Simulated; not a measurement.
in.yaml

```yaml
crystal:
  periodic: [false, false, false]
  atoms:
    - {symbol: B, position_ang: [0.000000, 0.000000, 0.378633]}
    - {symbol: Al, position_ang: [0.000000, 0.000000, -1.942367]}
    - {symbol: H, position_ang: [0.000000, 0.000000, 1.563733]}
basis:
  gaussian: {orbitals: 6-31G}
magnetization: {spin_polarized: false, initial_magnetization: 3}
correlation: {method: fic_mrcisd_q, electrons: outside_noble_gas, active_space: {window: {electrons: 3, orbitals: 5}}}
```

```sh
$ dft run in.yaml --threads 1 --pin off --events-out ev --progress --plain --max-ram 2393MiB
```

**Question.** Roughly how long does this take on 1 thread of Arm Neoverse V1, shared host, and how much host memory?

**Answer.** 0.66 s wall and 0.18 GiB.

```
296 factors; integrals over basis functions are off by at most 2.5e-4 eV
mean field evaluation 1: about -7264.4698 eV, gradient 7.2e0 eV
mean field evaluation 2: about -7264.4709 eV, gradient 7.2e0 eV
mean field evaluation 4: about -7265.2376 eV, gradient 5.2e-1 eV
mean field evaluation 8: about -7265.2525 eV, gradient 2.7e-1 eV
mean field evaluation 16: about -7265.3808 eV, gradient 6.2e-1 eV
mean field evaluation 32: about -7265.3725 eV, gradient 4.9e-1 eV
mean field -7265.39518838 eV, -266.9983485110 hartree, gradient 1.1e-6 eV, S^2 3.750000; 2 other end points of the search recorded, 0 dependent functions left out
reference -7265.39518838 eV, -266.9983485110 hartree; 11, 8 occupied and 13, 16 virtual orbitals, 296 factors
state -7265.84606533 eV, -267.0149179334 hartree
contracted CI cycle   1: correlation 0.00000000 eV, 0.0000000000 hartree, residual 8.48e0 eV
contracted CI cycle   2: correlation -1.95243656 eV, -0.0717507202 hartree, residual 1.81e0 eV
contracted CI cycle   3: correlation -2.06648897 eV, -0.0759420688 hartree, residual 6.23e-1 eV
contracted CI cycle   4: correlation -2.08217157 eV, -0.0765183938 hartree, residual 2.60e-1 eV
contracted CI cycle   5: correlation -2.08541750 eV, -0.0766376794 hartree, residual 1.21e-1 eV
contracted CI cycle   6: correlation -2.08595592 eV, -0.0766574661 hartree, residual 4.98e-2 eV
contracted CI cycle   7: correlation -2.08603915 eV, -0.0766605246 hartree, residual 1.80e-2 eV
contracted CI cycle   8: correlation -2.08605062 eV, -0.0766609465 hartree, residual 6.01e-3 eV
contracted CI cycle   9: correlation -2.08605189 eV, -0.0766609928 hartree, residual 2.21e-3 eV
contracted CI cycle  10: correlation -2.08605205 eV, -0.0766609988 hartree, residual 7.25e-4 eV
contracted CI cycle  11: correlation -2.08605207 eV, -0.0766609994 hartree, residual 2.41e-4 eV
state -7265.84606533 eV, -267.0149179334 hartree; corrected -7268.12974601 eV, -267.0988416507 hartree
Total energy: -7268.12974601 eV, -267.0988416507 hartree
```

Natural occupations: 1.0000 0.9204 0.9204 0.0796 0.0796.
